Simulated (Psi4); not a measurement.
# S2O (Disulfur monoxide): SCAN/cc-pVTZ (sweep point 2)

Aim: the vertical electron affinity of S2O (Disulfur monoxide) at SCAN/cc-pVTZ (sweep point 2), from 2 runs. 

The calculation is run with Psi4 1.11.

## Step 1: The structure to begin with

S2O has 3 atoms, charge 0, and is taken as a singlet. SMILES: `O=S=S`. Geometry: relaxed at PBE0-D4/def2-TZVP.

Bond lengths: O1–S2 1.453 Å, S2–S3 1.880 Å. Angles: O1–S2–S3 117.8°.

## Step 2: A single-point energy at SCAN/cc-pVTZ (sweep point 2)

The input, job.in:

```
memory 1600 MB

molecule mol {
  O      0.451630     1.204020     0.493170
  S      0.529120    -0.205510     0.148940
  S     -0.980740    -0.998510    -0.642110
  units angstrom
  symmetry c1
}

set globals {
  puream true
  scf_type pk
  dft_radial_points 99
  dft_spherical_points 590
}

E, wfn = energy("scan/cc-pVTZ", return_wfn=True)
print_variables()
```

Launch:

```console
psi4 -n 1 job.in job.out
```

job.out (excerpt; [...] marks lines left out):

```text
[...]
  Running in c1 symmetry.
[...]
  Nuclear repulsion =  142.341724241183556
[...]
  Multiplicity = 1
[...]
  Nalpha       = 20
  Nbeta        = 20
[...]
    Number of basis functions: 98
[...]
   @RKS iter   1:  -871.49956182649191    1.74392e-01   7.36567e-03 DIIS/ADIIS
[...]
   @RKS iter  11:  -871.68539461293904   -8.75775e-09   1.28088e-07 DIIS
[...]
    Orbital Energies [Eh]
    ---------------------
    Doubly Occupied:
       1A    -88.704792     2A    -88.581815     3A    -18.993901
       4A     -8.001881     5A     -7.893079     6A     -5.947240
       7A     -5.946663     8A     -5.941847     9A     -5.837996
      10A     -5.837441    11A     -5.830780    12A     -1.059396
      13A     -0.791444    14A     -0.574398    15A     -0.436044
      16A     -0.431868    17A     -0.425389    18A     -0.299880
      19A     -0.282830    20A     -0.261614
[...]
  @RKS Final Energy:  -871.68539461293904
   => Energetics <=
    Nuclear Repulsion Energy =            142.3417242411835559
    One-Electron Energy =               -1485.7553389619197333
    Two-Electron Energy =                 531.7451181543124221
    DFT Exchange-Correlation Energy =     -60.0168980465153084
    Empirical Dispersion Energy =           0.0000000000000000
    VV10 Nonlocal Energy =                  0.0000000000000000
    Total Energy =                       -871.6853946129390351
[...]
 Multipole Moments:
 ------------------------------------------------------------------------------------
     Multipole            Electronic (a.u.)      Nuclear  (a.u.)        Total (a.u.)
 ------------------------------------------------------------------------------------
 L = 1.  Multiply by 2.5417464519 to convert [e a0] to [Debye]
 Dipole X            :          0.1582133           -0.0060304            0.1521829
 Dipole Y            :         -0.5055705           -0.0124971           -0.5180676
 Dipole Z            :         -0.0000000            0.0000000           -0.0000000
 Magnitude           :                                                    0.5399571
[...]
```

It took 30 s on 1 thread of Intel Xeon at 2.70GHz, shared host; peak memory 0.93 GiB.

## Step 3: The doublet anion, same level

The input, calc.dat:

```
memory 1600 MB

molecule system {
  -1 2
  O      0.451630     1.204020     0.493170
  S      0.529120    -0.205510     0.148940
  S     -0.980740    -0.998510    -0.642110
  units angstrom
  symmetry c1
}

set {
  basis cc-pVTZ
  reference uks
  puream true
  scf_type pk
  dft_radial_points 99
  dft_spherical_points 590
  maxiter 100
}

energy('scan')
```

Launch:

```console
psi4 -n 1 calc.dat calc.out
```

calc.out (excerpt; [...] marks lines left out):

```text
[...]
  Running in c1 symmetry.
[...]
  Nuclear repulsion =  142.341724241183556
[...]
  Multiplicity = 2
[...]
  Nalpha       = 21
  Nbeta        = 20
[...]
    Number of basis functions: 98
[...]
   @UKS iter   1:  -871.48041584616260    1.93538e-01   8.33627e-03 DIIS/ADIIS
[...]
   @UKS iter  11:  -871.74045735629329   -4.14248e-08   6.51179e-07 DIIS
[...]
   @S^2 Observed:                7.557131998E-01
[...]
    Orbital Energies [Eh]
    ---------------------
    Alpha Occupied:
       1A    -88.406006     2A    -88.301076     3A    -18.714976
       4A     -7.707593     5A     -7.615118     6A     -5.653260
       7A     -5.651995     8A     -5.648458     9A     -5.560591
      10A     -5.557615    11A     -5.554377    12A     -0.793539
      13A     -0.527154    14A     -0.319016    15A     -0.180493
      16A     -0.180168    17A     -0.170358    18A     -0.051449
      19A     -0.029821    20A     -0.014244    21A      0.064181
    Alpha Virtual:
      22A      0.221203    23A      0.249632    24A      0.396387
      25A      0.420602    26A      0.436621    27A      0.454358
[...]
  @UKS Final Energy:  -871.74045735629329
   => Energetics <=
    Nuclear Repulsion Energy =            142.3417242411835559
    One-Electron Energy =               -1496.7549481498858768
    Two-Electron Energy =                 543.0429903503597870
    DFT Exchange-Correlation Energy =     -60.3702237979507572
    Empirical Dispersion Energy =           0.0000000000000000
    VV10 Nonlocal Energy =                  0.0000000000000000
    Total Energy =                       -871.7404573562932910
[...]
 Multipole Moments:
 ------------------------------------------------------------------------------------
     Multipole            Electronic (a.u.)      Nuclear  (a.u.)        Total (a.u.)
 ------------------------------------------------------------------------------------
 L = 1.  Multiply by 2.5417464519 to convert [e a0] to [Debye]
 Dipole X            :          0.3612723           -0.0060304            0.3552419
 Dipole Y            :         -0.2375942           -0.0124971           -0.2500913
 Dipole Z            :         -0.0000000            0.0000000           -0.0000000
 Magnitude           :                                                    0.4344450
[...]
```

Run time: 37 s. Hardware: 1 thread of Intel Xeon at 2.70GHz, shared host; peak memory 0.94 GiB.

## Step 4: Outcome

At SCAN/cc-pVTZ (sweep point 2):

| quantity | value |
| --- | --- |
| singlet S2O: total energy | -871.68539 Eh |
| singlet S2O: dipole moment | 1.37 D |
| singlet S2O: HOMO energy | -7.12 eV |
| singlet S2O: LUMO energy | -4.73 eV |
| singlet S2O: HOMO–LUMO gap | 2.39 eV |
| doublet anion: total energy | -871.74046 Eh |
| doublet anion: HOMO energy (highest over α and β) | 1.75 eV |
| doublet anion: LUMO energy (lowest over α and β) | 3.14 eV |
| doublet anion: ⟨S²⟩ | 0.756 |
| vertical electron affinity (to the doublet anion) | 1.498 eV |

At fixed nuclei the extra electron is bound by 1.50 eV (35 kcal/mol). The HOMO (doublet anion) lies at positive energy, 1.75 eV, as semi-local functionals often give for anions; only total energies tell whether the electron is bound.
